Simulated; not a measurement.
Someone proposes this structure and relaxes it. Hydrogen isocyanide (intended: SMILES [C-]#[NH+]), all coordinates scaled by 0.88.

```xyz
3

C      0.9623     0.1364     0.0160
N     -0.0477    -0.0007    -0.0001
H     -0.9146    -0.1356    -0.0159
```
Charge 0, spin multiplicity 1.

What does the optimisation end at, by Hartree-Fock/def2-TZVP, restricted?

After 5 energy evaluations the energy has fallen by 39.6 kcal/mol and the intended bonds are there. The end point (C∞v): minimum.

Final geometry:
```xyz
3

C      1.0794     0.1561     0.0183
N     -0.0535    -0.0076    -0.0009
H     -1.0259    -0.1484    -0.0174
```

Another start of this set ends 10.6 kcal/mol lower at this level (C#N; C∞v). Bonds are judged by distance (1.2 times the sum of covalent radii, 1.32 for bridging hydrogen, 1.5 where pieces are held stiffly; atoms across a flat four-ring of two O, N, S or halogen bridges, and doubly bridged s-block atoms, are not joined).
